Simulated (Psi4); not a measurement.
**HNO3 (nitric acid) at PBE0/cc-pVDZ (sweep point 5)**

What is the vertical singlet–triplet gap of HNO3 (nitric acid) at PBE0/cc-pVDZ (sweep point 5)? 

The results are computed with Psi4 1.11.

4 further runs of the same task are left out: 4 set aside as unsound or not needed.

## 1. The system as given

HNO3: 5 atoms, total charge 0, spin state singlet. SMILES: `O=[N+]([O-])O`. The shape is that of a GFN2-xTB optimisation. This is one conformer, not always the lowest.

Bond lengths: O1–N2 1.175 Å, N2–O3 1.185 Å, N2–O4 1.391 Å, O4–H5 0.973 Å. Angles: O1–N2–O3 130.4°, O1–N2–O4 114.4°, O3–N2–O4 115.3°, N2–O4–H5 111.0°.

## 2. A single-point energy at PBE0/cc-pVDZ (sweep point 5)

The input, calc.in:

```
memory 1600 mb

molecule {
  O      1.318740    -0.318760     0.748000
  N      0.260500    -0.302640     0.238440
  O     -0.568430    -1.146740     0.163380
  O     -0.063720     0.904390    -0.372480
  H     -0.947090     0.863740    -0.777330
  units angstrom
  symmetry c1
}

set {
  basis                cc-pVDZ
  puream               true
  scf_type             pk
  dft_radial_points    75
  dft_spherical_points 302
}

energy('pbe0')
print_variables()
```

Command:

```
$ psi4 calc.in calc.out -n 1
```

calc.out:

```text
[...]
  Running in c1 symmetry.
[...]
  Nuclear repulsion =  128.106397816825250
[...]
  Multiplicity = 1
[...]
  Nalpha       = 16
  Nbeta        = 16
[...]
    Number of basis functions: 61
[...]
   @RKS iter   1:  -280.42730569685745    7.29923e-02   1.24324e-02 ADIIS/DIIS
[...]
   @RKS iter   9:  -280.62126504770464   -5.51637e-09   3.29265e-07 DIIS
[...]
    Orbital Energies [Eh]
    ---------------------
    Doubly Occupied:
       1A    -19.305395     2A    -19.277356     3A    -19.274177
       4A    -14.697504     5A     -1.351477     6A     -1.158502
       7A     -1.116481     8A     -0.735026     9A     -0.615803
      10A     -0.613503    11A     -0.569648    12A     -0.486631
      13A     -0.385590    14A     -0.371315    15A     -0.357862
      16A     -0.334249
[...]
  @RKS Final Energy:  -280.62126504770464
   => Energetics <=
    Nuclear Repulsion Energy =            128.1063978168252504
    One-Electron Energy =                -638.4372617701922081
    Two-Electron Energy =                 254.5508857987672684
    DFT Exchange-Correlation Energy =     -24.8412868931050035
    Empirical Dispersion Energy =           0.0000000000000000
    VV10 Nonlocal Energy =                  0.0000000000000000
    Total Energy =                       -280.6212650477046395
[...]
 Multipole Moments:
 ------------------------------------------------------------------------------------
     Multipole            Electronic (a.u.)      Nuclear  (a.u.)        Total (a.u.)
 ------------------------------------------------------------------------------------
 L = 1.  Multiply by 2.5417464519 to convert [e a0] to [Debye]
 Dipole X            :          0.4009680           -1.0913324           -0.6903645
 Dipole Y            :         -0.5552159            0.9938398            0.4386239
 Dipole Z            :          0.4008273           -0.8951710           -0.4943437
 Magnitude           :                                                    0.9557038
[...]
```

Wall time 5.7 s (1 thread of Intel Xeon Platinum 8488C (Sapphire Rapids), shared host); peak memory 0.43 GiB.

## 3. The triplet at the same level

The input, input.in:

```
memory 1600 mb

molecule {
  0 3
  O      1.318740    -0.318760     0.748000
  N      0.260500    -0.302640     0.238440
  O     -0.568430    -1.146740     0.163380
  O     -0.063720     0.904390    -0.372480
  H     -0.947090     0.863740    -0.777330
  units angstrom
  symmetry c1
}

set globals {
  basis cc-pVDZ
  reference uks
  puream true
  scf_type pk
  dft_radial_points 75
  dft_spherical_points 302
  maxiter 150
}

result = energy('pbe0')
print_variables()
```

Command:

```
$ psi4 -n 1 input.in input.out
```

input.out:

```text
[...]
  Running in c1 symmetry.
[...]
  Nuclear repulsion =  128.106397816825250
[...]
  Multiplicity = 3
[...]
  Nalpha       = 17
  Nbeta        = 15
[...]
    Number of basis functions: 61
[...]
   @UKS iter   1:  -280.34851386915716    1.51784e-01   8.66664e-03 ADIIS/DIIS
[...]
   @UKS iter  12:  -280.45079797667933   -1.60588e-07   3.99159e-07 DIIS
[...]
   @S^2 Observed:                2.013603515E+00
[...]
    Orbital Energies [Eh]
    ---------------------
    Alpha Occupied:
       1A    -19.318292     2A    -19.300338     3A    -19.287413
       4A    -14.601476     5A     -1.356079     6A     -1.179316
       7A     -1.104908     8A     -0.730519     9A     -0.641192
      10A     -0.626226    11A     -0.587990    12A     -0.496303
      13A     -0.408457    14A     -0.406300    15A     -0.396376
      16A     -0.383828    17A     -0.161758
    Alpha Virtual:
      18A      0.047554    19A      0.121312    20A      0.285170
      21A      0.406318    22A      0.569368    23A      0.687219
      24A      0.698220    25A      0.708755    26A      0.814739
[...]
  @UKS Final Energy:  -280.45079797667933
   => Energetics <=
    Nuclear Repulsion Energy =            128.1063978168252504
    One-Electron Energy =                -638.4852561261623123
    Two-Electron Energy =                 254.8083363612974210
    DFT Exchange-Correlation Energy =     -24.8802760286397131
    Empirical Dispersion Energy =           0.0000000000000000
    VV10 Nonlocal Energy =                  0.0000000000000000
    Total Energy =                       -280.4507979766793255
[...]
 Multipole Moments:
 ------------------------------------------------------------------------------------
     Multipole            Electronic (a.u.)      Nuclear  (a.u.)        Total (a.u.)
 ------------------------------------------------------------------------------------
 L = 1.  Multiply by 2.5417464519 to convert [e a0] to [Debye]
 Dipole X            :          0.3792532           -1.0913324           -0.7120792
 Dipole Y            :         -0.7463313            0.9938398            0.2475085
 Dipole Z            :          0.4627887           -0.8951710           -0.4323823
 Magnitude           :                                                    0.8690637
[...]
```

It took 7.2 s on 1 thread of Intel Xeon Platinum 8488C (Sapphire Rapids), shared host; peak memory 0.43 GiB.

## 4. What came out

At PBE0/cc-pVDZ (sweep point 5):

| quantity | value |
| --- | --- |
| singlet: total energy | -280.62127 Eh |
| singlet: dipole moment | 2.43 D |
| singlet: HOMO energy | -9.10 eV |
| singlet: LUMO energy | -1.31 eV |
| singlet: HOMO–LUMO gap | 7.78 eV |
| triplet: total energy | -280.45080 Eh |
| triplet: dipole moment | 2.21 D |
| triplet: HOMO energy (highest over α and β) | -4.40 eV |
| triplet: ⟨S²⟩ | 2.014 |
| vertical energy of the triplet above the singlet | 4.639 eV |

At this shape the triplet lies 4.64 eV (107 kcal/mol) above the singlet.
